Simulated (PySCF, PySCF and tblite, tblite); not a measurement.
# C4H6: telling isomers apart by computed NMR, part 2 of 4

PySCF and tblite. Atoms count from 0. Earlier steps stand in the parts before.

### 9 Single-point energy, isomer B, conformer 1: PBE0/def2-SVP in chloroform

The job: settings as JSON, then the geometry in Å.

```
{"job": {"xc": "PBE0", "basis": "def2-SVP", "solvent": "chloroform", "kind": "sp"}, "charge": 0, "multiplicity": 1}
C     -1.472337     0.139659    -0.053042
C     -0.011888     0.167783     0.058304
C      1.115274     0.743960     0.347745
C      1.217033    -0.666586    -0.163104
H     -1.875899    -0.662532     0.565875
H     -1.904358     1.087530     0.263480
H     -1.761809    -0.059214    -1.085564
H      1.677815     1.575522     0.691973
H      1.453779    -1.472486     0.524990
H      1.571273    -0.848982    -1.173185
```

Log:

```text
coarse grid: 8064 points
cycle   1  E = -155.5943834590  dE =  5.037e-01  |g| = 2.826e-01  |ddm| = 3.204e+00
cycle   2  E = -155.5987994951  dE = -4.416e-03  |g| = 2.642e-01  |ddm| = 6.080e-01
cycle   3  E = -155.6176550987  dE = -1.886e-02  |g| = 1.908e-02  |ddm| = 2.904e-01
cycle   4  E = -155.6176998408  dE = -4.474e-05  |g| = 1.325e-02  |ddm| = 2.801e-02
cycle   5  E = -155.6177412483  dE = -4.141e-05  |g| = 3.743e-03  |ddm| = 1.530e-02
cycle   6  E = -155.6177442865  dE = -3.038e-06  |g| = 1.423e-03  |ddm| = 4.290e-03
final grid: 77064 points
cycle   7  E = -155.6418496652  dE = -1.629e-05  |g| = 6.370e-03  |ddm| = 1.898e-02
cycle   8  E = -155.6418453920  dE =  4.273e-06  |g| = 7.621e-03  |ddm| = 1.374e-02
cycle   9  E = -155.6418603388  dE = -1.495e-05  |g| = 1.482e-03  |ddm| = 7.780e-03
cycle  10  E = -155.6418608908  dE = -5.520e-07  |g| = 7.620e-05  |ddm| = 1.390e-03
cycle  11  E = -155.6418608916  dE = -8.052e-10  |g| = 5.077e-05  |ddm| = 1.300e-04
cycle  12  E = -155.6418608923  dE = -6.489e-10  |g| = 7.481e-06  |ddm| = 5.412e-05
converged SCF energy = -155.6418608923
```

Wall time 2.7 s (1 thread of AMD EPYC 7R43, shared host).

Key values: HOMO -6.80 eV, LUMO 0.67 eV; dipole 1.12 D.

### 10 Couplings, isomer B, conformer 1: B3LYP/pcJ-1

Changed since step 9:

```diff
@@ -1,2 +1,2 @@
-{"job": {"xc": "PBE0", "basis": "def2-SVP", "solvent": "chloroform", "kind": "sp"}, "charge": 0, "multiplicity": 1}
+{"job": {"xc": "B3LYP", "basis": "pcJ-1", "kind": "j"}, "charge": 0, "multiplicity": 1}
 C     -1.472337     0.139659    -0.053042
```

Log:

```text
coarse grid: 8064 points
cycle   1  E = -155.8855716816  dE =  4.865e-01  |g| = 3.717e-01  |ddm| = 2.522e+00
cycle   2  E = -155.8797767363  dE =  5.795e-03  |g| = 4.051e-01  |ddm| = 7.571e-01
cycle   3  E = -155.9226918425  dE = -4.292e-02  |g| = 2.615e-02  |ddm| = 4.384e-01
cycle   4  E = -155.9227696135  dE = -7.777e-05  |g| = 1.703e-02  |ddm| = 3.382e-02
cycle   5  E = -155.9228342550  dE = -6.464e-05  |g| = 3.400e-03  |ddm| = 1.602e-02
cycle   6  E = -155.9228369813  dE = -2.726e-06  |g| = 7.822e-04  |ddm| = 3.504e-03
final grid: 77064 points
cycle   7  E = -155.9567358841  dE = -7.328e-05  |g| = 5.265e-03  |ddm| = 1.351e-02
cycle   8  E = -155.9567324758  dE =  3.408e-06  |g| = 6.349e-03  |ddm| = 1.023e-02
cycle   9  E = -155.9567425482  dE = -1.007e-05  |g| = 1.341e-03  |ddm| = 5.866e-03
cycle  10  E = -155.9567428897  dE = -3.415e-07  |g| = 6.165e-04  |ddm| = 1.570e-03
cycle  11  E = -155.9567429815  dE = -9.176e-08  |g| = 3.870e-05  |ddm| = 5.445e-04
cycle  12  E = -155.9567429818  dE = -3.034e-10  |g| = 1.217e-05  |ddm| = 4.292e-05
converged SCF energy = -155.9567429818

Indirect spin-spin couplings (Hz)
  i      j    bonds     total        FC       PSO       DSO        SD
  0 C    1 C    1     60.466    61.875    -1.613     0.204         -
  0 C    2 C    2     -2.141    -1.564    -0.461    -0.117         -
  0 C    3 C    2      0.106     0.250    -0.069    -0.076         -
  0 C    4 H    1    134.993   133.203     1.210     0.580         -
  0 C    5 H    1    134.696   132.958     1.164     0.573         -
  0 C    6 H    1    135.027   133.237     1.209     0.580         -
  0 C    7 H    3      0.688     0.805     0.305    -0.422         -
  0 C    8 H    3     -0.899    -0.887     0.282    -0.293         -
  0 C    9 H    3     -0.899    -0.887     0.282    -0.293         -
  1 C    2 C    1     71.500    76.968    -5.639     0.171         -
  1 C    3 C    1     11.199    11.903    -0.868     0.164         -
  1 C    4 H    2    -11.263   -11.131    -0.016    -0.116         -
  1 C    5 H    2     -5.934    -5.595    -0.200    -0.140         -
  1 C    6 H    2    -11.253   -11.120    -0.017    -0.116         -
  1 C    7 H    2      5.227     5.434     0.686    -0.893         -
  1 C    8 H    2     -1.467    -1.403     0.298    -0.362         -
  1 C    9 H    2     -1.469    -1.404     0.298    -0.362         -
  2 C    3 C    1     11.445    12.011    -0.700     0.134         -
  2 C    4 H    3      8.079     8.063     0.481    -0.465         -
  2 C    5 H    3      4.283     4.570    -0.053    -0.235         -
  2 C    6 H    3      8.083     8.068     0.480    -0.465         -
  2 C    7 H    1    236.514   236.633    -0.846     0.726         -
  2 C    8 H    2     -1.328    -1.282     0.389    -0.435         -
  2 C    9 H    2     -1.328    -1.282     0.389    -0.435         -
  3 C    4 H    3      0.844     0.895     0.139    -0.190         -
  3 C    5 H    3      8.869     9.016     0.335    -0.482         -
  3 C    6 H    3      0.861     0.912     0.138    -0.190         -
  3 C    7 H    2      2.079     1.971     0.799    -0.691         -
  3 C    8 H    1    170.667   169.254     0.685     0.728         -
  3 C    9 H    1    170.679   169.266     0.685     0.728         -
  4 H    5 H    2    -13.723   -13.777     2.966    -2.913         -
  4 H    6 H    2    -20.679   -20.764     2.862    -2.777         -
  4 H    7 H    4     -3.345    -3.238     1.569    -1.676         -
  4 H    8 H    4      1.082     1.181     0.130    -0.228         -
  5 H    6 H    2    -13.701   -13.755     2.967    -2.913         -
  5 H    7 H    4      1.334     1.444     0.658    -0.768         -
  5 H    8 H    4     -0.656    -0.533     1.498    -1.621         -
  5 H    9 H    4     -0.659    -0.536     1.496    -1.619         -
  6 H    7 H    4     -3.331    -3.224     1.570    -1.677         -
  6 H    9 H    4      1.083     1.182     0.129    -0.228         -
  7 H    8 H    3     -2.086    -1.940     1.992    -2.137         -
  7 H    9 H    3     -2.086    -1.940     1.992    -2.137         -
  8 H    9 H    2      7.970     7.823     3.245    -3.098         -
```

It took 10 s on 1 thread of AMD EPYC 7R43, shared host.

Key values: HOMO -6.61 eV, LUMO 0.32 eV; dipole 0.89 D.

### 11 Boltzmann average, isomer B: properties at B97-2/pcSseg-1 in chloroform

The job: settings as JSON, then the geometry in Å.

```
{"job": {"study": "conf", "smiles": "CC1=CC1", "search": {"seed": 5357, "n_embed": 45, "ff_keep": 10, "window": 2.5, "nmax": 6, "temps": [250, 298.15, 350], "t_ref": 298.15, "order": 0.0005}, "level": {"nmr": {"xc": "B97-2", "basis": "pcSseg-1", "solvent": "chloroform"}, "sp": {"xc": "PBE0", "basis": "def2-SVP", "solvent": "chloroform"}, "j": {"xc": "B3LYP", "basis": "pcJ-1"}}, "kind": "conf"}, "charge": 0, "multiplicity": 1}
C     -1.472337     0.139659    -0.053042
C     -0.011888     0.167783     0.058304
C      1.115274     0.743960     0.347745
C      1.217033    -0.666586    -0.163104
H     -1.875899    -0.662532     0.565875
H     -1.904358     1.087530     0.263480
H     -1.761809    -0.059214    -1.085564
H      1.677815     1.575522     0.691973
H      1.453779    -1.472486     0.524990
H      1.571273    -0.848982    -1.173185
```

Log:

```text
conformer  sym    E(xTB)   E(DFT)   G(298.15 K)  weight  dipole/D
    1     Cs      0.000    0.000    0.000   1.0000    1.115

mean shielding (ppm) by class
class atoms           250 K   298.15 K      350 K
  0 C  0            171.031    171.031    171.031
  1 C  1             61.742     61.742     61.742
  2 C  2             82.977     82.977     82.977
  3 C  3            178.313    178.313    178.313
  4 H  4,5,6         29.357     29.357     29.357
  5 H  7             25.128     25.128     25.128
  6 H  8,9            30.98      30.98      30.98
```

The search (ETKDG and KDG, MMFF94s, GFN2-xTB) embedded 45 structures, kept 2 distinct ones after the force field and 1 after xTB; 1 was carried on (window 2.5 kcal/mol at the search's own energies). Energies: PBE0/def2-SVP in chloroform with D3(BJ).

Conformer by conformer (298 K):

```
no.  group  mirror pair  ΔE xTB  ΔE DFT    ΔG  weight (%)  μ (D)      A, B, C (GHz)
  1     Cs           no    0.00    0.00  0.00       100.0   1.11  20.82, 6.43, 5.24
```

Energies in kcal/mol. ΔG holds xTB vibrations and rotation, symmetry numbers and mirror pairs.

Shifts against references run at the same level (13C TMS 186.8, 1H TMS 31.80 ppm of shielding), by class of atoms, at 298 K:

```
     atoms                               environment  average
        C1           fully substituted alkene carbon    125.1
        C2                                 alkene CH    103.9
        C0                     allylic methyl carbon     15.8
        C3                three-membered-ring carbon      8.5
        H7                  hydrogen on an alkene CH     6.68
H4, H5, H6      hydrogen on an allylic methyl carbon     2.45
    H8, H9  hydrogen on a three-membered-ring carbon     0.82
```

Couplings (Hz, B3LYP/pcJ-1; one pair named for each class), from conformers that hold 100 % of the weight:

```
 pair  bonds  average
C2–H7      1    236.5
C3–H8      1    170.7
C0–H4      1    134.9
C1–C2      1     71.5
C0–C1      1     60.5
C2–C3      1     11.4
C1–C3      1     11.2
H4–H5      2    -16.0
C1–H4      2     -9.5
H8–H9      2      8.0
C1–H7      2      5.2
C3–H7      2      2.1
C1–H8      2     -1.5
C2–H8      2     -1.3
C2–H4      3      6.8
C3–H4      3      3.5
H7–H8      3     -2.1
C0–H8      3     -0.9
C0–H7      3      0.7
H4–H7      4     -1.8
```

Effective distances for nuclear Overhauser effects, ⟨r⁻⁶⟩^(−1/6) over all pairs of two classes (Å): H7···H8 3.06; H4···H8 3.74; H4···H7 3.95.

### 12 GFN2-xTB relaxation, isomer C, conformer 1

The job: settings as JSON, then the geometry in Å.

```
{"job": {"xc": "GFN2-xTB", "basis": "xTB", "kind": "relax"}, "charge": 0, "multiplicity": 1}
C      2.243400    -0.074600     0.349400
C      1.103800    -0.315500     0.005400
C     -0.258700    -0.631700    -0.392300
C     -1.169400     0.595700    -0.271800
H      3.233000     0.147100     0.655000
H     -0.669600    -1.443900     0.217000
H     -0.274800    -0.971800    -1.438700
H     -0.806900     1.418700    -0.884900
H     -1.198800     0.940500     0.773500
H     -2.193200     0.340200    -0.568600
```

Log:

```text
step      E/eV     max force
  0    -314.15332    1.654
  1    -314.10579    4.435
  2    -314.17705    0.249
  3    -314.18073    0.206
  4    -314.18702    0.116
  5    -314.18763    0.082
  6    -314.18833    0.055
  7    -314.18844    0.030
  8    -314.18844    0.030
  9    -314.18848    0.020
 10    -314.18853    0.051
 11    -314.18853    0.104
 12    -314.18859    0.022
 13    -314.18862    0.020
 14    -314.18864    0.024
 15    -314.18867    0.018
 16    -314.18870    0.014
 17    -314.18871    0.011
 18    -314.18872    0.010
 19    -314.18874    0.014
 20    -314.18876    0.018
 21    -314.18879    0.017
 22    -314.18883    0.016
 23    -314.18885    0.014
 24    -314.18887    0.010
 25    -314.18888    0.010
 26    -314.18889    0.008
 27    -314.18889    0.005
 28    -314.18890    0.004
```

Relaxing gained 0.036 eV and moved the atoms by 0.02 Å on average (rms).

### 13 Shieldings, isomer C, conformer 1: B97-2/pcSseg-1 in chloroform

The job: settings as JSON, then the geometry in Å.

```
{"job": {"xc": "B97-2", "basis": "pcSseg-1", "solvent": "chloroform", "kind": "nmr", "pop": false}, "charge": 0, "multiplicity": 1}
C      2.210894    -0.067773     0.346296
C      1.095320    -0.336710     0.007941
C     -0.264373    -0.631511    -0.398137
C     -1.163778     0.597284    -0.259962
H      3.192127     0.156302     0.641193
H     -0.649097    -1.446703     0.222198
H     -0.255077    -0.970996    -1.438358
H     -0.794287     1.409352    -0.882313
H     -1.183589     0.939064     0.772573
H     -2.179255     0.356344    -0.567271
```

Log:

```text
coarse grid: 8064 points
cycle   1  E = -155.8374010584  dE =  3.291e-01  |g| = 3.655e-01  |ddm| = 2.857e+00
cycle   2  E = -155.8443845522  dE = -6.983e-03  |g| = 3.319e-01  |ddm| = 7.126e-01
cycle   3  E = -155.8733805474  dE = -2.900e-02  |g| = 2.911e-02  |ddm| = 3.101e-01
cycle   4  E = -155.8734870291  dE = -1.065e-04  |g| = 1.970e-02  |ddm| = 3.227e-02
cycle   5  E = -155.8735708127  dE = -8.378e-05  |g| = 7.396e-03  |ddm| = 1.598e-02
cycle   6  E = -155.8735835038  dE = -1.269e-05  |g| = 1.729e-03  |ddm| = 5.956e-03
cycle   7  E = -155.8735842893  dE = -7.855e-07  |g| = 1.144e-04  |ddm| = 1.477e-03
final grid: 77064 points
cycle   8  E = -155.8941043298  dE = -3.317e-05  |g| = 1.736e-03  |ddm| = 3.600e-02
cycle   9  E = -155.8941043546  dE = -2.482e-08  |g| = 1.631e-03  |ddm| = 2.698e-03
cycle  10  E = -155.8941049998  dE = -6.452e-07  |g| = 2.550e-04  |ddm| = 1.368e-03
cycle  11  E = -155.8941050054  dE = -5.612e-09  |g| = 2.077e-04  |ddm| = 2.836e-04
cycle  12  E = -155.8941050158  dE = -1.045e-08  |g| = 3.334e-05  |ddm| = 1.507e-04
cycle  13  E = -155.8941050161  dE = -2.695e-10  |g| = 7.379e-06  |ddm| = 2.942e-05
converged SCF energy = -155.8941050161

GIAO shielding tensors (ppm)
atom      isotropic    diamagn.    paramagn.     s11        s22        s33       span
  0 C      115.478     255.813    -140.335     44.339     46.403    255.691    211.352
  1 C       96.733     264.123    -167.389     -7.360      1.891    295.669    303.029
  2 C      171.160     246.735     -75.574    161.098    170.735    181.649     20.551
  3 C      169.267     247.093     -77.826    157.437    164.491    185.873     28.437
  4 H       30.230      34.129      -3.899     25.018     25.042     40.630     15.611
  5 H       29.396      28.238       1.157     24.290     28.322     35.575     11.285
  6 H       29.391      27.802       1.589     24.290     28.318     35.564     11.275
  7 H       30.515      29.619       0.897     26.770     28.800     35.976      9.206
  8 H       30.518      29.857       0.660     26.772     28.805     35.976      9.204
  9 H       30.605      28.802       1.803     26.326     27.767     37.721     11.395
```

Wall time 6.1 s (1 thread of AMD EPYC 7R43, shared host).

Key values: HOMO -7.55 eV, LUMO 1.17 eV; dipole 1.00 D.

### 14 Single-point energy, isomer C, conformer 1: PBE0/def2-SVP in chloroform

Changed since step 13:

```diff
@@ -1,2 +1,2 @@
-{"job": {"xc": "B97-2", "basis": "pcSseg-1", "solvent": "chloroform", "kind": "nmr", "pop": false}, "charge": 0, "multiplicity": 1}
+{"job": {"xc": "PBE0", "basis": "def2-SVP", "solvent": "chloroform", "kind": "sp"}, "charge": 0, "multiplicity": 1}
 C      2.210894    -0.067773     0.346296
```

Log:

```text
coarse grid: 8064 points
cycle   1  E = -155.6014019582  dE =  3.194e-01  |g| = 3.303e-01  |ddm| = 3.218e+00
cycle   2  E = -155.6103561744  dE = -8.954e-03  |g| = 2.786e-01  |ddm| = 6.658e-01
cycle   3  E = -155.6313888999  dE = -2.103e-02  |g| = 3.364e-02  |ddm| = 2.937e-01
cycle   4  E = -155.6315117417  dE = -1.228e-04  |g| = 2.539e-02  |ddm| = 4.556e-02
cycle   5  E = -155.6316648298  dE = -1.531e-04  |g| = 6.674e-03  |ddm| = 2.318e-02
cycle   6  E = -155.6316755650  dE = -1.074e-05  |g| = 1.323e-03  |ddm| = 6.750e-03
cycle   7  E = -155.6316760523  dE = -4.873e-07  |g| = 8.689e-05  |ddm| = 1.417e-03
final grid: 77064 points
cycle   8  E = -155.6573093155  dE = -1.819e-05  |g| = 5.467e-03  |ddm| = 1.703e-02
cycle   9  E = -155.6573083520  dE =  9.634e-07  |g| = 5.865e-03  |ddm| = 1.052e-02
cycle  10  E = -155.6573171964  dE = -8.844e-06  |g| = 1.105e-03  |ddm| = 5.533e-03
cycle  11  E = -155.6573175002  dE = -3.038e-07  |g| = 1.954e-04  |ddm| = 1.017e-03
cycle  12  E = -155.6573175093  dE = -9.140e-09  |g| = 5.289e-05  |ddm| = 2.014e-04
cycle  13  E = -155.6573175101  dE = -7.409e-10  |g| = 6.014e-06  |ddm| = 6.007e-05
converged SCF energy = -155.6573175101
```

Wall time 2.7 s (1 thread of AMD EPYC 7R43, shared host).

Key values: HOMO -7.73 eV, LUMO 1.42 eV; dipole 0.97 D.

(Continued in part 3 of 4.)
